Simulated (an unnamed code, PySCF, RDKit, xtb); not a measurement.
**C2H3S+: from the formula to a structure**

Given the formula C2H3S+ (charge +1) and nothing else, which arrangement of the atoms is the most stable in the gas at 298.15 K, and what are its properties?

Plan: many cheap relaxations first (GFN2-xTB), then density-functional screening, relaxation at BLYP-D3(BJ)/def2-SVP, vibrations and a final energy. The numbers are computed, not measured.

4 further runs of the same task are left out: 4 set aside as unsound or not needed.

**1. Candidates**

All bonding patterns within simple valence rules are listed by program: one Lewis structure each, at most two rings and one unusual centre or charged pair. O–O, O–halogen and N–halogen bonds and N–N–N chains are not drawn. That gives 12 candidates.

```tsv
label	SMILES	spin
c065	C1=C[SH+]1	singlet
c066	C#C[SH2+]	singlet
c171	[C+]#SC	singlet
c327	C#[SH]=[CH+]	singlet
c342	C=C=[SH+]	singlet
c459	[C+]#[SH]=C	singlet
c541	[CH2+]C=S	singlet
c655	C1=[S+]C1	singlet
c688	C#S[CH2+]	singlet
c744	[CH+]=CS	singlet
c766	CC#[S+]	singlet
c858	[C+]1=[SH]C1	singlet
```

Candidates are built by distance geometry, with a force field where one applies, in up to four conformers (letters a to d). 6 starts with atoms placed at random are added, to find patterns that the rules miss.

**2. First filter: tight binding**

All 18 starts are relaxed the same way. One of them, c186 (atoms placed at random), in full:

Input file start.xyz:

```xyz
6
c186
C     -0.219000    -0.878280    -1.069620
C     -1.362930    -0.676600     0.691340
S     -0.253580     0.557420     1.018900
H      0.973700    -0.315690    -1.312090
H     -1.664550     0.194140     0.596600
H     -0.141920     0.140900    -0.597660
```

Started as:

```sh
xtb start.xyz --gfn 2 --opt --chrg 1
```

The program printed, cut to the lines that bear on the results:

```text
* xtb version 6.7.1
[...]
          :  # basis functions                  21          :
[...]
          :  # electrons                        16          :
[...]
          :  Hamiltonian                  GFN2-xTB          :
[...]
          :  net charge                          1          :
          :  unpaired electrons                  0          :
[...]
   *** convergence criteria satisfied after 26 iterations ***
[...]
   *** GEOMETRY OPTIMIZATION CONVERGED AFTER 25 ITERATIONS ***
[...]
   *** convergence criteria satisfied after 3 iterations ***
[...]
         ::                     SUMMARY                     ::
         :::::::::::::::::::::::::::::::::::::::::::::::::::::
         :: total energy              -8.503888101862 Eh    ::
         :: gradient norm              0.000320226314 Eh/a0 ::
         :: HOMO-LUMO gap              2.599060605218 eV    ::
         ::.................................................::
         :: SCC energy                -8.615782700520 Eh    ::
         :: -> isotropic ES            0.116328972212 Eh    ::
         :: -> anisotropic ES         -0.008494040073 Eh    ::
         :: -> anisotropic XC          0.007646876222 Eh    ::
         :: -> dispersion             -0.002052362161 Eh    ::
         :: repulsion energy           0.111894598658 Eh    ::
         :: add. restraining           0.000000000000 Eh    ::
         :: total charge               1.000000000000 e     ::
         :::::::::::::::::::::::::::::::::::::::::::::::::::::
[...]
         8        2.0000           -0.6622663             -18.0212 (HOMO)
         9                         -0.5667526             -15.4221 (LUMO)
[...]
     #   Z          covCN         q      C6AA      α(0)
     1   6 C        3.793    -0.063    21.716     6.636
     2   6 C        2.881     0.025    27.449     8.589
     3  16 S        1.940     0.528   121.369    18.542
     4   1 H        0.925     0.159     1.331     1.804
     5   1 H        0.926     0.192     1.142     1.671
     6   1 H        0.925     0.159     1.331     1.804
[...]
     #   Z sym  total        # sym  WBO       # sym  WBO       # sym  WBO
 ---------------------------------------------------------------------------
     1   6 C    3.886 --     2 C    1.085     6 H    0.933     4 H    0.933
                             3 S    0.926
     2   6 C    3.879 --     3 S    1.856     1 C    1.085     5 H    0.931
     3  16 S    2.879 --     2 C    1.856     1 C    0.926
     4   1 H    0.975 --     1 C    0.933
     5   1 H    0.963 --     2 C    0.931
     6   1 H    0.975 --     1 C    0.933
 ---------------------------------------------------------------------------
[...]
molecular dipole:
                 x           y           z       tot (Debye)
 q only:       -0.515       0.131       0.773
   full:       -0.589       0.100       0.777       2.491
molecular quadrupole (traceless):
[...]
          | TOTAL ENERGY               -8.503888101862 Eh   |
          | GRADIENT NORM               0.000320226314 Eh/α |
          | HOMO-LUMO GAP               2.599060605218 eV   |
           -------------------------------------------------
[...]
```

**3. The minima found**

18 of the 18 relaxations converged; 9 ended on a minimum already found. 9 distinct structures remain:

```tsv
label	start	SMILES after	spin	energy (kcal/mol)	note
c171a	drawn and random	CC#[S+]	singlet	0.0	bonds changed
c147	random and drawn	C=C=[SH+]	singlet	21.6	
c688a	drawn and random	C1=[S+]C1	singlet	26.5	bonds changed
c065a	drawn	C1=C[SH+]1	singlet	37.9	
c066a	drawn	C#C[SH2+]	singlet	39.2	
c541a	drawn	[CH2+]C=S	singlet	45.5	
c858a	drawn	[C]1[CH2][SH]1 ‡	singlet	86.6	
c302	random	[C][CH][SH2] ‡	singlet	103.2	
c327a	drawn	C#[SH]=[CH+]	singlet	169.3
```

‡ marks the bonded skeleton alone, with all bonds drawn single: no Lewis structure was assigned that passes a check against the bond lengths.

**4. Single points on the low minima**

A choice of the minima (the low ones first, few conformers of a pattern, up to a cap) and the lowest that fell apart get a single point at r2SCAN-D4/def2-SVP on the tight-binding geometry, and one at HF/STO-3G for comparison. The lowest singlets are also tried as triplets at the same geometry (label ending in t). The first, c171a:

Input file input.yaml:

```yaml
crystal:
  periodic: [false, false, false]
  atoms:
    - {symbol: C, position_ang: [-0.336989, -1.343982, 0.971314]}
    - {symbol: C, position_ang: [-0.044856, -0.834927, -0.293673]}
    - {symbol: S, position_ang: [-0.651985, -1.891178, 2.334896]}
    - {symbol: H, position_ang: [0.748291, -1.420300, -0.775503]}
    - {symbol: H, position_ang: [0.293681, 0.206681, -0.225586]}
    - {symbol: H, position_ang: [-0.930893, -0.864160, -0.940154]}
basis:
  gaussian:
    orbitals: def2-SVP
total_charge: 1
magnetization:
  spin_polarized: false
hamiltonian:
  xc: r2scan
  dispersion: d4
scf:
  lower_state_search: off
```

Started as:

```sh
dft run input.yaml --threads 1 --pin off --max-ram 2610MiB --events-out events.jsonl --progress --plain --runs-dir runs
```

The program printed, cut to the lines that bear on the results:

```text
Warning: RAYON_NUM_THREADS=1 ignored (pool sized by the plan → 1); use --threads N
Functional definition: r2SCAN
  name "r2SCAN"
[...]
695 factors; their error is unknown
[...]
mean field -12942.37718675 eV, -475.6235889547 hartree, gradient 5.3e-6 eV, S^2 0.000000; 0 other end points of the search recorded, 0 dependent functions left out
reference -12942.37719294 eV, -475.6235891821 hartree; 15, 15 occupied and 46, 46 virtual orbitals, 695 factors
Total energy: -12942.39426610 eV, -475.6242166092 hartree
Checks for a lower state left out: stability, starts, cluster_reference, orbital_swaps, neighbouring_geometries, increment
```

Wall time 2.1 s (1 thread of Intel Xeon at 2.50GHz (Skylake/Cascade Lake), shared host).

Relative energies in kcal/mol, each column from its lowest structure that stays in one piece:

```tsv
label	SMILES	spin	GFN2-xTB	HF/STO-3G	r2SCAN-D4/def2-SVP
c171a	CC#[S+]	singlet	0.0	0.0	0.0
c147	C=C=[SH+]	singlet	21.6	32.0	26.1
c688a	C1=[S+]C1	singlet	26.5	33.7	29.7
c065a	C1=C[SH+]1	singlet	37.9	49.1	39.6
c688at	C1=[S+]C1	triplet	–	–	94.2
c171at	CC#[S+]	triplet	–	–	99.0
c147t	C=C=[SH+]	triplet	–	–	107.2
```

**5. Third filter: density-functional geometries**

3 candidates are relaxed at BLYP-D3(BJ)/def2-SVP (chosen among the lowest in one piece). The first, c171a:

Changes to input.yaml since step 4:

```diff
@@ -10,11 +10,6 @@
 basis:
-  gaussian:
-    orbitals: def2-SVP
+  gaussian: {orbitals: def2-SVP}
 total_charge: 1
-magnetization:
-  spin_polarized: false
-hamiltonian:
-  xc: r2scan
-  dispersion: d4
-scf:
-  lower_state_search: off
+hamiltonian: {xc: {name: BLYP}, dispersion: d3bj}
+scf: {lower_state_search: "off"}
+relax: {f_tol: 0.003}
```

Started as:

```sh
dft run input.yaml --threads 1 --pin off --max-ram 2610MiB --events-out events.jsonl --progress --plain --runs-dir runs
```

The program printed, cut to the lines that bear on the results:

```text
Warning: RAYON_NUM_THREADS=1 ignored (pool sized by the plan → 1); use --threads N
[...]
Functional definition: BLYP
  name "BLYP"
[...]
695 factors; their error is unknown
[...]
mean field -12943.64731471 eV, -475.6702652962 hartree, gradient 4.8e-6 eV, S^2 0.000000; 0 other end points of the search recorded, 0 dependent functions left out
[...]
reference -12943.64754662 eV, -475.6702738189 hartree; 15, 15 occupied and 46, 46 virtual orbitals, 695 factors
relax step   1: F+E_penalty+E_count = -12943.85899805 eV  Δ(F+E_penalty+E_count) = +0.000e0 eV  max|allowed force component| = 7.056e-1 eV/Å  Δτ_max = 0.0000 Å  (16 SCF iters, accepted)
[...]
relax step   4: F+E_penalty+E_count = -12943.90215964 eV  Δ(F+E_penalty+E_count) = -1.025e-4 eV  max|allowed force component| = 4.154e-3 eV/Å  Δτ_max = 0.0023 Å  (14 SCF iters, accepted)
[...]
relax step   5: F+E_penalty+E_count = -12943.90216096 eV  Δ(F+E_penalty+E_count) = -1.323e-6 eV  max|allowed force component| = 2.189e-4 eV/Å  Δτ_max = 0.0003 Å  (12 SCF iters, accepted)
Total energy: -12943.90239514 eV, -475.6796393291 hartree
Atom 0 at    -0.340351    -1.349257     0.985800 Å, force    -0.000033     0.000038    -0.000075 eV/Å
Atom 1 at    -0.041059    -0.828494    -0.309258 Å, force    -0.000007    -0.000091     0.000219 eV/Å
Atom 2 at    -0.657816    -1.901625     2.359492 Å, force     0.000036     0.000030    -0.000118 eV/Å
Atom 3 at     0.766160    -1.433729    -0.786092 Å, force     0.000116    -0.000101    -0.000026 eV/Å
Atom 4 at     0.301294     0.230221    -0.224411 Å, force     0.000042     0.000146     0.000021 eV/Å
Atom 5 at    -0.950978    -0.864982    -0.954238 Å, force    -0.000154    -0.000022    -0.000022 eV/Å
Dipole moment:     0.079386     0.138131    -0.343510 e Å
Checks for a lower state left out: stability, starts, cluster_reference, orbital_swaps, neighbouring_geometries, increment
```

Wall time 7.8 s (1 thread of Intel Xeon at 2.50GHz (Skylake/Cascade Lake), shared host).

Energy change by step (eV): 0.0000, -0.0374, -0.0431, -0.0432, -0.0432.

After the run. Bond lengths: C1–C2 1.428 Å, C1–S3 1.514 Å, C2–H4 1.116 Å, C2–H5 1.116 Å, C2–H6 1.116 Å. Angles: C2–C1–S3 180.0°, C1–C2–H4 110.0°, C1–C2–H5 110.0°, C1–C2–H6 110.0°, H4–C2–H5 109.0°, H4–C2–H6 109.0°, H5–C2–H6 109.0°.

**6. Ranking at BLYP-D3(BJ)/def2-SVP**

```tsv
label	spin	r2SCAN-D4/def2-SVP (kcal/mol)	BLYP-D3(BJ)/def2-SVP, relaxed (kcal/mol)	time
c171a	singlet	0.0	0.0	7.8 s
c147	singlet	26.1	24.4	16 s
c688a	singlet	29.7	30.0	14 s
```

c171a: Bond lengths: C1–C2 1.428 Å, C1–S3 1.514 Å, C2–H4 1.116 Å, C2–H5 1.116 Å, C2–H6 1.116 Å. Angles: C2–C1–S3 180.0°, C1–C2–H4 110.0°, C1–C2–H5 110.0°, C1–C2–H6 110.0°, H4–C2–H5 109.0°, H4–C2–H6 109.0°, H5–C2–H6 109.0°.

c147: Bond lengths: C1–C2 1.301 Å, C2–S3 1.617 Å, C1–H4 1.110 Å, S3–H5 1.385 Å, C1–H6 1.110 Å. Angles: C1–C2–S3 173.5°, C2–C1–H4 121.0°, C2–C1–H6 121.0°, C2–S3–H5 98.2°, H4–C1–H6 118.0°.

c688a: Bond lengths: C1–C2 1.451 Å, C1–S3 1.635 Å, C1–H4 1.105 Å, C2–H5 1.106 Å, C2–H6 1.106 Å. Angles: C2–C1–S3 78.9°, C1–C2–H5 120.0°, C1–C2–H6 120.0°, C2–C1–H4 143.0°, S3–C1–H4 138.1°, H5–C2–H6 117.0°. A long bond or contact: C2–S3 1.966 Å.

**7. Vibrations and thermal terms**

The lowest few in one piece go on as finalists. Harmonic vibrations at BLYP-D3(BJ)/def2-SVP test each finalist and give the zero-point energy and the thermal terms. The first, c171a:

Input file input.yaml:

```yaml
basis:
  gaussian: {orbitals: def2-SVP}
crystal:
  periodic: [false, false, false]
  atoms:
    - {symbol: C, position_ang: [-0.340351, -1.349257, 0.985800]}
    - {symbol: C, position_ang: [-0.041059, -0.828494, -0.309258]}
    - {symbol: S, position_ang: [-0.657816, -1.901625, 2.359492]}
    - {symbol: H, position_ang: [0.766160, -1.433729, -0.786092]}
    - {symbol: H, position_ang: [0.301294, 0.230221, -0.224411]}
    - {symbol: H, position_ang: [-0.950978, -0.864982, -0.954238]}
total_charge: 1
hamiltonian: {xc: {name: BLYP}, dispersion: d3bj}
scf: {lower_state_search: off}
phonons: {}
```

Started as:

```sh
dft run input.yaml --threads 1 --pin off --max-ram 2610MiB --events-out events.jsonl --progress --plain --runs-dir runs
```

The program printed, cut to the lines that bear on the results:

```text
Warning: RAYON_NUM_THREADS=1 ignored (pool sized by the plan → 1); use --threads N
Functional definition: BLYP
  name "BLYP"
[...]
695 factors; their error is unknown
[...]
mean field -12943.69259809 eV, -475.6719294300 hartree, gradient 6.4e-6 eV, S^2 0.000000; 0 other end points of the search recorded, 0 dependent functions left out
[...]
reference -12943.69283227 eV, -475.6719380358 hartree; 15, 15 occupied and 46, 46 virtual orbitals, 695 factors
[...]
695 factors; their error is unknown
mean field -12943.69255534 eV, -475.6719278588 hartree, gradient 9.7e-7 eV, S^2 0.000000; 0 other end points of the search recorded, 0 dependent functions left out
[...]
reference -12943.69278949 eV, -475.6719364638 hartree; 15, 15 occupied and 46, 46 virtual orbitals, 695 factors
[...]
695 factors; their error is unknown
[...]
reference -12943.69282112 eV, -475.6719376259 hartree; 15, 15 occupied and 46, 46 virtual orbitals, 695 factors
Total energy: -12943.90239514 eV, -475.6796393291 hartree
Atom 0 at    -0.340351    -1.349257     0.985800 Å, force    -0.000035     0.000027    -0.000055 eV/Å
Atom 1 at    -0.041059    -0.828494    -0.309258 Å, force    -0.000018    -0.000106     0.000222 eV/Å
Atom 2 at    -0.657816    -1.901625     2.359492 Å, force     0.000040     0.000040    -0.000139 eV/Å
Atom 3 at     0.766160    -1.433729    -0.786092 Å, force     0.000117    -0.000102    -0.000026 eV/Å
Atom 4 at     0.301294     0.230221    -0.224411 Å, force     0.000048     0.000164     0.000021 eV/Å
Atom 5 at    -0.950978    -0.864982    -0.954238 Å, force    -0.000153    -0.000022    -0.000023 eV/Å
Dipole moment:     0.079386     0.138131    -0.343510 e Å
Vibrations: 340.31 340.32 782.01 926.15 926.18 1292.92 1310.30 1310.32 1632.53 2906.54 2991.18 2991.21 cm⁻¹, zero-point energy 1.100357 eV
Checks for a lower state left out: stability, starts, cluster_reference, orbital_swaps, neighbouring_geometries, increment
```

Run time: 47 s. Hardware: 1 thread of Intel Xeon at 2.50GHz (Skylake/Cascade Lake), shared host.

**8. Zero-point energy and free-energy terms**

At 298.15 K and 1 atm, ideal gas, rigid rotor and harmonic oscillator:

```tsv
label	SMILES	spin	point group	lowest mode (cm⁻¹)	zero-point (kcal/mol)	G − E (kcal/mol)
c171a	CC#[S+]	singlet	C3v	340	25.4	10.2
c147	C=C=[SH+]	singlet	Cs	288	23.3	7.4
c688a	C1=[S+]C1	singlet	Cs	459	25.5	9.7
```

**9. The final energy**

Each finalist gets a single point at CCSD(T)/def2-TZVPP.

c171a, CCSD(T)/def2-TZVPP:

Changes to input.yaml since step 7:

```diff
@@ -1,3 +1,3 @@
 basis:
-  gaussian: {orbitals: def2-SVP}
+  gaussian: {orbitals: def2-TZVPP}
 crystal:
@@ -12,4 +12,3 @@
 total_charge: 1
-hamiltonian: {xc: {name: BLYP}, dispersion: d3bj}
-scf: {lower_state_search: off}
-phonons: {}
+magnetization: {spin_polarized: false, initial_magnetization: 0}
+correlation: {method: ccsd_t, frozen_orbitals: {C: 1, S: 5, H: 0}}
```

Started as:

```sh
dft run input.yaml --threads 1 --pin off --max-ram 2610MiB --events-out events.jsonl --progress --plain --runs-dir runs
```

The program printed, cut to the lines that bear on the results:

```text
Warning: RAYON_NUM_THREADS=1 ignored (pool sized by the plan → 1); use --threads N
Functional definition: HF
  name "HF"
[...]
848 factors; integrals over basis functions are off by at most 1.1e-3 eV
[...]
mean field -12918.53425738 eV, -474.7473774619 hartree, gradient 3.1e-6 eV, S^2 0.000000; 0 other end points of the search recorded, 0 dependent functions left out; unrestricted orbitals would lower it
7 core orbitals not correlated: weight in the atoms' cores, before any rotation towards them, 1.000 or more for the frozen orbitals, at most 0.000 for the correlated occupied ones
reference -12918.53425738 eV, -474.7473774619 hartree; 8, 8 occupied and 131, 131 virtual orbitals, 848 factors
second order -13.17376056 eV of doubles, -0.00000000 eV of singles
cycle   1  -13.20827599 eV  change   -3.5e-2 eV  update   1.1e-1
[...]
cycle   9  -13.77142945 eV  change   -1.2e-5 eV  update   2.0e-5
perturbative correction -0.77450529 eV, -0.0284625443 hartree
Total energy: -12933.08019212 eV, -475.2819307040 hartree
```

Run time: 32 s. Hardware: 1 thread of Intel Xeon at 2.50GHz (Skylake/Cascade Lake), shared host; peak memory 0.85 GiB.

**10. c147 at CCSD(T)/def2-TZVPP**

Input file input.yaml:

```yaml
crystal:
  periodic: [false, false, false]
  atoms:
    - {symbol: C, position_ang: [0.373211, 0.611340, 0.842032]}
    - {symbol: C, position_ang: [0.327037, -0.480264, 0.136170]}
    - {symbol: S, position_ang: [0.161847, -1.904657, -0.611136]}
    - {symbol: H, position_ang: [1.160735, 0.762582, 1.609412]}
    - {symbol: H, position_ang: [0.950241, -1.638831, -1.718443]}
    - {symbol: H, position_ang: [-0.363663, 1.426099, 0.683656]}
basis:
  gaussian:
    orbitals: def2-TZVPP
total_charge: 1
magnetization:
  spin_polarized: false
  initial_magnetization: 0
correlation:
  method: ccsd_t
  frozen_orbitals: {C: 1, S: 5, H: 0}
```

Started as:

```sh
dft run input.yaml --threads 1 --pin off --max-ram 2610MiB --events-out events.jsonl --progress --plain --runs-dir runs
```

The program printed, cut to the lines that bear on the results:

```text
Warning: RAYON_NUM_THREADS=1 ignored (pool sized by the plan → 1); use --threads N
Functional definition: HF
  name "HF"
[...]
853 factors; integrals over basis functions are off by at most 7.3e-4 eV
[...]
mean field -12917.62639134 eV, -474.7140139999 hartree, gradient 4.7e-6 eV, S^2 0.000000; 0 other end points of the search recorded, 0 dependent functions left out
7 core orbitals not correlated: weight in the atoms' cores, before any rotation towards them, 1.000 or more for the frozen orbitals, at most 0.000 for the correlated occupied ones
reference -12917.62639134 eV, -474.7140139999 hartree; 8, 8 occupied and 131, 131 virtual orbitals, 853 factors
second order -12.61849088 eV of doubles, -0.00000000 eV of singles
cycle   1  -13.02632352 eV  change   -4.1e-1 eV  update   1.0e-1
[...]
cycle  12  -13.55985579 eV  change   -1.9e-6 eV  update   2.1e-6
perturbative correction -0.71678884 eV, -0.0263415039 hartree
Total energy: -12931.90303596 eV, -475.2386710128 hartree
```

It took 34 s on 1 thread of Intel Xeon at 2.50GHz (Skylake/Cascade Lake), shared host; peak memory 0.85 GiB.

For c171a, c688a the log finds that unrestricted Hartree-Fock orbitals lie lower, a sign to watch the closed-shell reference there.

**11. The ranking**

Energies in kcal/mol from c171a; G adds the thermal terms to the CCSD(T)/def2-TZVPP energy. The columns left of the relaxed level are at the tight-binding geometries.

```tsv
label	SMILES	spin	GFN2-xTB	HF/STO-3G	r2SCAN-D4/def2-SVP	BLYP-D3(BJ)/def2-SVP	HF/def2-TZVPP	MP2/def2-TZVPP	CCSD(T)/def2-TZVPP	G	share at equilibrium	T1
c171a	CC#[S+]	singlet	0.0	0.0	0.0	0.0	0.0	0.0	0.0	0.0	100.0 %	0.017
c147	C=C=[SH+]	singlet	21.6	32.0	26.1	24.4	20.9	33.7	27.1	24.3	< 0.1 %	0.022
c688a	C1=[S+]C1	singlet	26.5	33.7	29.7	30.0	29.6	30.8	28.0	27.5	< 0.1 %	0.023
```

Lowest found: c171a, `CC#[S+]`, a singlet of point group C3v. Bond lengths: C1–C2 1.428 Å, C1–S3 1.514 Å, C2–H4 1.116 Å, C2–H5 1.116 Å, C2–H6 1.116 Å. Angles: C2–C1–S3 180.0°, C1–C2–H4 110.0°, C1–C2–H5 110.0°, C1–C2–H6 110.0°, H4–C2–H5 109.0°, H4–C2–H6 109.0°, H5–C2–H6 109.0°.

```xyz
6

C    -0.3404   -1.3493    0.9858
C    -0.0411   -0.8285   -0.3093
S    -0.6578   -1.9016    2.3595
H     0.7662   -1.4337   -0.7861
H     0.3013    0.2302   -0.2244
H    -0.9510   -0.8650   -0.9542
```

**12. Density, orbitals and dipole (PBE0/def2-TZVPD)**

Input file input.yaml:

```yaml
crystal:
  periodic: [false, false, false]
  atoms:
    - {symbol: C, position_ang: [-0.340351, -1.349257, 0.985800]}
    - {symbol: C, position_ang: [-0.041059, -0.828494, -0.309258]}
    - {symbol: S, position_ang: [-0.657816, -1.901625, 2.359492]}
    - {symbol: H, position_ang: [0.766160, -1.433729, -0.786092]}
    - {symbol: H, position_ang: [0.301294, 0.230221, -0.224411]}
    - {symbol: H, position_ang: [-0.950978, -0.864982, -0.954238]}
basis:
  gaussian:
    orbitals: def2-TZVPD
output: {forces: true, orbitals: {seedname: orbitals}}
hamiltonian:
  xc: {name: PBE0}
total_charge: 1
```

Started as:

```sh
dft run input.yaml --threads 1 --pin off --max-ram 2610MiB --events-out events.jsonl --progress --plain --runs-dir runs
```

The program printed, cut to the lines that bear on the results:

```text
Warning: RAYON_NUM_THREADS=1 ignored (pool sized by the plan → 1); use --threads N
Functional definition: PBE0
  name "PBE0"
[...]
816 factors; their error is unknown
[...]
mean field -12944.07703906 eV, -475.6860573748 hartree, gradient 1.4e-5 eV, S^2 0.000000; 0 other end points of the search recorded, 0 dependent functions left out
[...]
reference -12944.07706377 eV, -475.6860582828 hartree; 15, 15 occupied and 132, 132 virtual orbitals, 816 factors
Total energy: -12944.07706377 eV, -475.6860582828 hartree
Atom 0 at    -0.340351    -1.349257     0.985800 Å, force    -0.269225    -0.468335     1.164738 eV/Å
Atom 1 at    -0.041059    -0.828494    -0.309258 Å, force     0.028190     0.049038    -0.121919 eV/Å
Atom 2 at    -0.657816    -1.901625     2.359492 Å, force     0.394731     0.686777    -1.707995 eV/Å
Atom 3 at     0.766160    -1.433729    -0.786092 Å, force    -0.393166     0.260726     0.283388 eV/Å
Atom 4 at     0.301294     0.230221    -0.224411 Å, force    -0.174609    -0.521523     0.019311 eV/Å
Atom 5 at    -0.950978    -0.864982    -0.954238 Å, force     0.414079    -0.006682     0.362477 eV/Å
Dipole moment:     0.074639     0.129870    -0.322966 e Å
```

It took 7.8 s on 1 thread of Intel Xeon at 2.50GHz (Skylake/Cascade Lake), shared host.

(Part 1 of 2 ends here.)
